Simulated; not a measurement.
Mulliken charges of C$_{4}$H$_{4}$O (`C=C1C=C1O`) from PBE/def2-TZVPP (PBE0-D4/def2-TZVP geometry).

| atom | x (Å) | y (Å) | z (Å) | charge (e) |
| --- | --- | --- | --- | --- |
| C1 | 0.542 | 0.349 | -1.517 | -0.264 |
| C2 | 0.216 | -0.152 | -0.331 | -0.060 |
| C3 | 0.198 | -1.208 | 0.658 | -0.156 |
| C4 | -0.388 | -0.069 | 0.950 | 0.151 |
| O5 | -1.064 | 0.626 | 1.842 | -0.201 |
| H6 | 0.260 | 1.358 | -1.790 | 0.068 |
| H7 | 1.097 | -0.239 | -2.236 | 0.078 |
| H8 | 0.480 | -2.212 | 0.926 | 0.159 |
| H9 | -1.253 | 1.500 | 1.481 | 0.225 |

By hand: the dipole of these point charges (1 e Å = 4.8032 D).

Σ q r = (-0.134, 0.029, 0.275) e Å, of length 0.307 e Å = 1.47 D.

How does the dipole of the full density compare? (Estimate.)

Computed: (-0.170, 0.140, 0.255) e Å, 1.62 D; the point charges give 0.91 times that, at 21° from its direction.

Point charges leave out the atoms' own dipoles, such as those of lone pairs, and Mulliken's split depends on the basis, so the two needn't agree.

Wall-clock times of runs on this molecule (9 atoms): PBE0-D4/def2-TZVPP single point, 2.4 s; PBE0-D4/def2-TZVP relaxation, 21 s; PBE0-D4/def2-TZVP vibrational analysis, 1.9 min. They ran on 2 threads of Arm Neoverse V2. The hosts were shared with other jobs. The program was a development build.
